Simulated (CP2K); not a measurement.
# [BCl2]+ (SMILES Cl[B+]Cl) at GFN2-xTB

What is the energy change on altering one bond length of [BCl2]+ at GFN2-xTB? 

Program for the calculation: CP2K 2026.2.

2 further runs of the same task are left out: 2 set aside as unsound or not needed.

### Step 1. The structure to begin with

[BCl2]+ has 3 atoms, charge +1, and is taken as a singlet. SMILES: `Cl[B+]Cl`. Geometry: relaxed at GFN2-xTB.

Bond lengths: Cl1–B2 1.572 Å, B2–Cl3 1.572 Å. Angles: Cl1–B2–Cl3 179.8°.

### Step 2. The energy at GFN2-xTB

molecule.pdb

```
HETATM    1 Cl   MOL A   1      -1.238   0.766  -0.591  1.00  0.00          CL
HETATM    2 B    MOL A   1       0.001   0.001   0.001  1.00  0.00           B
HETATM    3 Cl   MOL A   1       1.238  -0.768   0.591  1.00  0.00          CL
END
```

run.inp

```
&GLOBAL
 PROJECT run
 RUN_TYPE ENERGY
 PRINT_LEVEL MEDIUM
&END GLOBAL

&FORCE_EVAL
 METHOD QS
 &DFT
  CHARGE 1
  &QS
   METHOD XTB
   EPS_DEFAULT 1.0E-10
   &XTB
    GFN_TYPE TBLITE
    &TBLITE
     METHOD GFN2
    &END TBLITE
    CHECK_ATOMIC_CHARGES F
   &END XTB
  &END QS
  &POISSON
   PERIODIC NONE
   POISSON_SOLVER ANALYTIC
  &END POISSON
  &SCF
   SCF_GUESS ATOMIC
   EPS_SCF 1.0E-07
   MAX_SCF 150
   ADDED_MOS 4
   &DIAGONALIZATION
    ALGORITHM STANDARD
   &END DIAGONALIZATION
   &MIXING
    METHOD DIRECT_P_MIXING
    ALPHA 0.4
   &END MIXING
  &END SCF
  &PRINT
   &MOMENTS
    PERIODIC F
    REFERENCE COM
    MAX_MOMENT 1
   &END MOMENTS
   &MO ON
    ENERGIES T
    OCCUPATION_NUMBERS T
    NDIGITS 6
    &EACH
     QS_SCF 0
    &END EACH
    ADD_LAST NUMERIC
   &END MO
   &HIRSHFELD OFF
   &END HIRSHFELD
  &END PRINT
 &END DFT
 &SUBSYS
  &CELL
   ABC 12.5 11.5 11.2
   PERIODIC NONE
  &END CELL
  &TOPOLOGY
   COORD_FILE_NAME molecule.pdb
   COORD_FILE_FORMAT PDB
   CONN_FILE_FORMAT OFF
   &CENTER_COORDINATES
   &END CENTER_COORDINATES
  &END TOPOLOGY
 &END SUBSYS
&END FORCE_EVAL
```

On the command line:

```console
$ OMP_NUM_THREADS=1 cp2k.psmp run.inp > run.out
```

The log of the run:

```text
CP2K| version string:                                       CP2K version 2026.2
[...]
 GLOBAL| Method name                                                        CP2K
[...]
 GLOBAL| Run type                                                         ENERGY
[...]
                             - Atoms:                                          3
[...]
                             - Spherical basis functions:                     22
[...]
 Number of electrons:                                                         16
[...]
  *** SCF run converged in    21 steps ***
[...]
  Fermi energy:                                                -0.53629983251017
[...]
 TB_DIPOLE| Moment [Debye]          0.00289553       0.00144723       0.00202891
 TB_DIPOLE| Derivative [a.u.]       0.00000000       0.00000000       0.00000000
[...]
 ENERGY| Total FORCE_EVAL ( QS ) energy [hartree]             -9.894280005813801
[...]
```

Run time: 0.94 s. Hardware: 1 thread of Intel Xeon Platinum 8488C (Sapphire Rapids), shared host; peak memory 0.19 GiB.

### Step 3. The distorted shape, same level

molecule.pdb

```
HETATM    1 Cl   MOL A   1      -1.981   1.228  -0.945  1.00  0.00          CL
HETATM    2 B    MOL A   1      -0.741   0.463  -0.354  1.00  0.00           B
HETATM    3 Cl   MOL A   1       1.238  -0.768   0.591  1.00  0.00          CL
END
```

molecule.inp

```
&GLOBAL
  PROJECT_NAME molecule
  RUN_TYPE ENERGY
  PRINT_LEVEL MEDIUM
&END GLOBAL

&FORCE_EVAL
  METHOD Quickstep
  &DFT
    CHARGE 1
    ! Quickstep
    &QS
      METHOD XTB
      EPS_DEFAULT 1.0E-10
      &XTB
        GFN_TYPE TBLITE
        &TBLITE
          METHOD GFN2
        &END TBLITE
        CHECK_ATOMIC_CHARGES F
      &END XTB
    &END QS
    ! no periodic images
    &POISSON
      PERIODIC NONE
      POISSON_SOLVER ANALYTIC
    &END POISSON
    &SCF
      SCF_GUESS ATOMIC
      EPS_SCF 1.0E-07
      MAX_SCF 150
      ADDED_MOS 4
      &DIAGONALIZATION
        ALGORITHM STANDARD
      &END DIAGONALIZATION
      &MIXING
        METHOD DIRECT_P_MIXING
        ALPHA 0.4
      &END MIXING
    &END SCF
    ! extra output
    &PRINT
      &MOMENTS
        PERIODIC F
        REFERENCE COM
        MAX_MOMENT 1
      &END MOMENTS
      &MO ON
        ENERGIES T
        OCCUPATION_NUMBERS T
        NDIGITS 6
        &EACH
          QS_SCF 0
        &END EACH
        ADD_LAST NUMERIC
      &END MO
      &HIRSHFELD OFF
      &END HIRSHFELD
    &END PRINT
  &END DFT
  ! structure
  &SUBSYS
    ! box in angstrom
    &CELL
      ABC 13.2 12 11.5
      PERIODIC NONE
    &END CELL
    &TOPOLOGY
      COORD_FILE_NAME molecule.pdb
      COORD_FILE_FORMAT PDB
      CONN_FILE_FORMAT OFF
      &CENTER_COORDINATES
      &END CENTER_COORDINATES
    &END TOPOLOGY
  &END SUBSYS
&END FORCE_EVAL
```

On the command line:

```console
$ OMP_NUM_THREADS=1 cp2k.psmp molecule.inp > molecule.out
```

The log of the run:

```text
CP2K| version string:                                       CP2K version 2026.2
[...]
 GLOBAL| Method name                                                        CP2K
[...]
 GLOBAL| Run type                                                         ENERGY
[...]
                             - Atoms:                                          3
[...]
                             - Spherical basis functions:                     22
[...]
 Number of electrons:                                                         16
[...]
  *** SCF run converged in    30 steps ***
[...]
  Fermi energy:                                                -0.61703216479406
[...]
 TB_DIPOLE| Moment [Debye]         -2.15786991       1.34325963      -1.03058913
 TB_DIPOLE| Derivative [a.u.]       0.00000000       0.00000000       0.00000000
[...]
 ENERGY| Total FORCE_EVAL ( QS ) energy [hartree]             -9.766565626951765
[...]
```

Wall time 0.92 s (1 thread of Intel Xeon Platinum 8488C (Sapphire Rapids), shared host); peak memory 0.19 GiB.

### Step 4. Outcome

At GFN2-xTB:

```
                                                          quantity        value
                                         first shape: total energy  -9.89428 Eh
                                          first shape: HOMO energy    -19.15 eV
                                          first shape: LUMO energy    -13.68 eV
                                        first shape: HOMO–LUMO gap      5.47 eV
                                     distorted shape: total energy  -9.76657 Eh
                                      distorted shape: HOMO energy    -17.63 eV
                                      distorted shape: LUMO energy    -15.97 eV
                                    distorted shape: HOMO–LUMO gap      1.67 eV
energy change with the B2–Cl3 bond stretched from 1.572 to 2.515 Å     3.475 eV
```

In words: With the B2–Cl3 bond stretched from 1.572 to 2.515 Å the energy rises by 3.48 eV (80 kcal/mol). 
